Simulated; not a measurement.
The input, for the program:

```yaml
crystal:
  periodic: [false, false, false]
  atoms:
    - {symbol: Ge, position_ang: [0.000000, 0.000000, 0.341103]}
    - {symbol: N, position_ang: [0.000000, 0.000000, -1.475302]}
    - {symbol: H, position_ang: [0.000000, 0.836103, -2.040604]}
    - {symbol: H, position_ang: [0.000000, -0.836103, -2.040604]}
basis:
  gaussian: {orbitals: def2-SVPD}
total_charge: 1
magnetization: {spin_polarized: false, initial_magnetization: 2}
correlation: {method: sc_nevpt2, electrons: outside_noble_gas}
```

```sh
$ dft run in.yaml --threads 1 --pin off --events-out ev --progress --plain --max-ram 2393MiB
```

Problem. How does this run end?

Solution. Refused. The input was made wrong on purpose (method needs an active space), so the run isn't a sound calculation of what was asked.
```
Error: this correlation method needs an active space: name one as the reference
```

Run time: the CCSD(T)/def2-SVPD run behind this (4 atoms in its input) lasted 0.03 s of wall time on one thread of Arm Neoverse V2. The host was shared, so the time is rough. The program was a development build.
